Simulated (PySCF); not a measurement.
# CH2FNO: core ionisation energies

Species: carbamyl fluoride, CH₂FNO.
Cartesian coordinates in Å at the PBE0-D3(BJ)/def2-SVP level; atoms count from 1:
```xyz
6
CH2FNO angstrom
N     -0.6701   -0.1136    0.1715
C      0.6071    0.1858   -0.1341
O      1.1885    1.2081    0.0362
F      1.1967   -0.8825   -0.6983
H     -1.2408    0.5986    0.6021
H     -1.0565   -1.0253   -0.0230
```

Level of theory: delta-SCF UKS SCAN, pcX-2 on the ionised atom, pcseg-1 elsewhere, spin-free X2C (PySCF). Binding energies are ΔSCF values: E(core-ionised, relaxed orbitals) − E(ground state) at a fixed geometry, referred to the vacuum level.

What binding energy does each computed site have?

| atom(s) | bonded to | level | binding energy (eV) | count |
| --- | --- | --- | --- | --- |
| F4 | C | F 1s | 693.70 | 1 |
| O3 | C (double bond) | O 1s | 538.41 | 1 |
| N1 | C and 2 H | N 1s | 407.24 | 1 |
| C2 | F, O (double bond) and N | C 1s | 296.74 | 1 |

Express the binding energy of N 1s of N1 in atomic units and per mole.

407.24 eV = 14.9658 Eh = 39293 kJ/mol.

Isolated species at its PBE0-D3(BJ)/def2-SVP geometry, gas phase.

Time: 7.6 s of wall time; peak memory 0.47 GiB. Hardware: Arm Neoverse V1, one thread, no GPU, shared host.
